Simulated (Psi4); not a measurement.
# U-wB97X/6-311+G(d,p) run of C3H7 (methylethyl)

What is the energy change on altering one bond length of C3H7 (methylethyl) at U-wB97X/6-311+G**? Input form: a QCSchema input.

The calculation is run with Psi4 1.11.

1 further run of the same task is left out (set aside as unsound or not needed).

## Step 1: The structure to begin with

C3H7: 10 atoms, total charge 0, spin state doublet. SMILES: `C[CH]C`. The shape is that of a PBE0-D4/def2-TZVP optimisation.

Bond lengths: C1–C2 1.481 Å, C2–C3 1.481 Å, C1–H4 1.096 Å, C1–H5 1.092 Å, C1–H6 1.102 Å, C2–H7 1.084 Å, C3–H8 1.096 Å, C3–H9 1.092 Å, C3–H10 1.102 Å. Some angles: C1–C2–C3 120.7°, C1–C2–H7 119.0°, C3–C2–H7 119.0°, C2–C1–H4 111.4°, C2–C1–H5 112.2°, C2–C1–H6 111.9°, C2–C3–H8 111.4°, C2–C3–H9 112.2°, C2–C3–H10 111.9°, H4–C1–H5 108.1°.

## Step 2: Energy and forces at U-wB97X/6-311+G(d,p)

input.json reads:

```json
{
 "schema_name": "qcschema_input",
 "schema_version": 1,
 "molecule": {
  "schema_name": "qcschema_molecule",
  "schema_version": 2,
  "symbols": ["C", "C", "C", "H", "H", "H", "H", "H", "H", "H"],
  "geometry": [-1.26762828, 1.46397083, -1.49118288, 0.79746442, -0.28345892, -0.77459874, 0.87399833, -1.43524699, 1.77483078, -3.12258345, 0.68918312, -0.98964957, -1.27046287, 1.87763188, -3.51224498, -1.12136348, 3.28736757, -0.49605311, 2.45928958, -0.3994881, -1.9672049, -0.96508313, -2.23157758, 2.30093053, 2.28430094, -2.9345557, 1.90937928, 1.33206795, -0.03401507, 3.24579359],
  "molecular_charge": 0,
  "molecular_multiplicity": 2,
  "fix_symmetry": "c1",
  "fix_com": true,
  "fix_orientation": true
 },
 "driver": "gradient",
 "model": {
  "method": "wb97x",
  "basis": "6-311+G**"
 },
 "keywords": {
  "reference": "uks",
  "puream": true,
  "e_convergence": 1e-09,
  "d_convergence": 1e-08,
  "scf_type": "pk",
  "dft_radial_points": 99,
  "dft_spherical_points": 590,
  "maxiter": 200
 }
}
```

The run is started by

```sh
$ psi4 --qcschema input.json -n 1 --memory 1600MB
```

stdout:

```text
[...]
  Running in c1 symmetry.
[...]
  Nuclear repulsion =   75.722075162325197
[...]
  Multiplicity = 2
[...]
  Nalpha       = 13
  Nbeta        = 12
[...]
    Number of basis functions: 108
[...]
   @UKS iter   1:  -118.23589791598923   -4.71165e-01   6.07132e-03 DIIS/ADIIS
[...]
   @UKS iter  12:  -118.47259108739225   -4.66116e-12   4.41675e-09 DIIS
[...]
   @S^2 Observed:                7.549536934E-01
[...]
    Orbital Energies [Eh]
    ---------------------
    Alpha Occupied:
       1A    -10.255342     2A    -10.245518     3A    -10.245502
       4A     -0.918281     5A     -0.820095     6A     -0.693530
       7A     -0.567783     8A     -0.544012     9A     -0.519151
      10A     -0.492364    11A     -0.459654    12A     -0.452292
      13A     -0.280613
    Alpha Virtual:
      14A      0.076687    15A      0.094475    16A      0.098415
      17A      0.110087    18A      0.127637    19A      0.135725
      20A      0.141284    21A      0.153448    22A      0.166103
      23A      0.182904    24A      0.192414    25A      0.199417
[...]
  @UKS Final Energy:  -118.47259108739225
   => Energetics <=
    Nuclear Repulsion Energy =             75.7220751623251971
    One-Electron Energy =                -307.4293398578404322
    Two-Electron Energy =                 125.9838796185759975
    DFT Exchange-Correlation Energy =     -12.7492060104530189
    Empirical Dispersion Energy =           0.0000000000000000
    VV10 Nonlocal Energy =                  0.0000000000000000
    Total Energy =                       -118.4725910873922459
[...]
 Multipole Moments:
 ------------------------------------------------------------------------------------
     Multipole            Electronic (a.u.)      Nuclear  (a.u.)        Total (a.u.)
 ------------------------------------------------------------------------------------
 L = 1.  Multiply by 2.5417464519 to convert [e a0] to [Debye]
 Dipole X            :         -2.0213609            2.0191724           -0.0021885
 Dipole Y            :          1.3457545           -1.2738644            0.0718902
 Dipole Z            :          2.5200175           -2.4547542            0.0652633
 Magnitude           :                                                    0.0971199
[...]
  -Total Gradient:
     Atom            X                  Y                   Z
    ------   -----------------  -----------------  -----------------
       1        0.003088244800    -0.002728837627     0.000789775865
       2       -0.002795201249     0.000542685609     0.002258997830
       3        0.000070555199     0.001379132886    -0.003969785157
       4        0.000648527291     0.000410941003    -0.000088330340
       5        0.000067131042    -0.000114854356     0.000678008738
       6       -0.000268573071    -0.000279170648    -0.000263910435
       7       -0.000845765107     0.000203461532     0.000740109823
       8        0.000634069182     0.000381054529    -0.000045068908
       9       -0.000465635671     0.000595676682    -0.000052437466
      10       -0.000148961954    -0.000412765159    -0.000057219311
[...]
```

It took 65 s on 1 thread of Intel Xeon Platinum 8488C (Sapphire Rapids), shared host; peak memory 0.74 GiB.

## Step 3: The distorted shape: a single-point energy at U-wB97X/6-311+G(d,p)

job.json reads:

```json
{
  "schema_name": "qcschema_input",
  "schema_version": 1,
  "molecule": {
    "schema_name": "qcschema_molecule",
    "schema_version": 2,
    "symbols": ["C", "C", "C", "H", "H", "H", "H", "H", "H", "H"],
    "geometry": [-2.3958458, 2.66339134, -1.5988198, -0.33075309, 0.91596159, -0.88223565, -0.25421919, -0.23582648, 1.66719387, -4.25080097, 1.88860363, -1.09728648, -2.39868039, 3.07705239, -3.61988189, -2.249581, 4.48678808, -0.60369002, 1.33107206, 0.79993241, -2.07484181, -2.09330065, -1.03215707, 2.19329362, 2.28430094, -2.9345557, 1.90937928, 0.20385043, 1.16540544, 3.13815668],
    "molecular_charge": 0,
    "molecular_multiplicity": 2,
    "fix_symmetry": "c1",
    "fix_com": true,
    "fix_orientation": true
  },
  "driver": "energy",
  "model": {
    "method": "wb97x",
    "basis": "6-311+G**"
  },
  "keywords": {
    "reference": "uks",
    "puream": true,
    "e_convergence": 1e-09,
    "d_convergence": 1e-08,
    "scf_type": "pk",
    "dft_radial_points": 99,
    "dft_spherical_points": 590,
    "maxiter": 200,
    "scf_properties": ["DIPOLE", "MULLIKEN_CHARGES", "WIBERG_LOWDIN_INDICES"]
  }
}
```

The run is started by

```sh
$ psi4 --qcschema job.json -n 1 --memory 1600MB
```

stdout, shortened:

```text
[...]
  Running in c1 symmetry.
[...]
  Nuclear repulsion =   73.606337183295039
[...]
  Multiplicity = 2
[...]
  Nalpha       = 13
  Nbeta        = 12
[...]
    Number of basis functions: 108
[...]
   @UKS iter   1:  -118.00177767782729   -5.19818e-01   6.67039e-03 DIIS/ADIIS
[...]
   @UKS iter  19:  -118.34222226612320   -8.14282e-12   5.09955e-09 DIIS
[...]
   @S^2 Observed:                8.281256522E-01
[...]
  @UKS Final Energy:  -118.34222226612320
   => Energetics <=
    Nuclear Repulsion Energy =             73.6063371832950395
    One-Electron Energy =                -302.8739111761684626
    Two-Electron Energy =                 123.5406149925592558
    DFT Exchange-Correlation Energy =     -12.6152632658090411
    Empirical Dispersion Energy =           0.0000000000000000
    VV10 Nonlocal Energy =                  0.0000000000000000
    Total Energy =                       -118.3422222661232013
[...]
 Multipole Moments:
 ------------------------------------------------------------------------------------
     Multipole            Electronic (a.u.)      Nuclear  (a.u.)        Total (a.u.)
 ------------------------------------------------------------------------------------
 L = 1.  Multiply by 2.5417464519 to convert [e a0] to [Debye]
 Dipole X            :         24.7030986          -25.0580481           -0.3549494
 Dipole Y            :        -27.0174807           27.5122279            0.4947471
 Dipole Z            :          4.9352959           -5.0380401           -0.1027442
 Magnitude           :                                                    0.6175113
[...]
  Mulliken Charges: (a.u.)
   Center  Symbol    Alpha    Beta     Spin     Total
       1     C     3.22095  3.28659 -0.06564 -0.50754
       2     C     3.50401  2.52632  0.97770 -0.03033
       3     C     3.01448  3.36660 -0.35212 -0.38108
       4     H     0.44193  0.41814  0.02379  0.13993
       5     H     0.42656  0.42166  0.00490  0.15178
       6     H     0.45391  0.39740  0.05651  0.14868
       7     H     0.39718  0.43825 -0.04107  0.16457
       8     H     0.44232  0.40655  0.03577  0.15113
       9     H     0.65341  0.34805  0.30536 -0.00147
      10     H     0.44524  0.39044  0.05480  0.16432
[...]
```

The result, in JSON:

```text
{
 "driver": "energy",
 "model": {
  "method": "wb97x",
  "basis": "6-311+G**"
 },
 "success": true,
 "return_result": -118.3422222661232,
 "properties": {
  "calcinfo_nbasis": 108,
  "calcinfo_nmo": 108,
  "calcinfo_nalpha": 13,
  "calcinfo_nbeta": 12,
  "calcinfo_natom": 10,
  "nuclear_repulsion_energy": 73.60633718329504,
  "return_energy": -118.3422222661232,
  "scf_one_electron_energy": -302.87391117616846,
  "scf_two_electron_energy": 123.54061499255926,
  "scf_xc_energy": -12.615263265809041,
  "scf_dipole_moment": [-0.35494942088014625, 0.4947471314519234, -0.10274418476938596],
  "scf_total_energy": -118.3422222661232,
  "scf_iterations": 19
 }
}
```

Wall time 64 s (1 thread of Intel Xeon Platinum 8488C (Sapphire Rapids), shared host); peak memory 0.74 GiB.

## Step 4: Results

At U-wB97X/6-311+G**:

| quantity | value |
| --- | --- |
| first shape: total energy | -118.47259 Eh |
| first shape: dipole moment | 0.25 D |
| first shape: HOMO energy (highest over α and β) | -7.64 eV |
| first shape: LUMO energy (lowest over α and β) | 1.15 eV |
| first shape: ⟨S²⟩ | 0.755 |
| first shape: largest force on an atom | 0.216 eV/Å |
| distorted shape: total energy | -118.34222 Eh |
| distorted shape: dipole moment | 1.57 D |
| distorted shape: HOMO energy (highest over α and β) | -7.95 eV |
| distorted shape: LUMO energy (lowest over α and β) | 0.27 eV |
| distorted shape: ⟨S²⟩ | 0.828 |
| energy change with the C3–H9 bond stretched from 1.092 to 1.965 Å | 3.548 eV |

What this shows: With the C3–H9 bond stretched from 1.092 to 1.965 Å the energy rises by 3.55 eV (82 kcal/mol). The first shape isn't relaxed at this level, so the change isn't measured from a minimum.
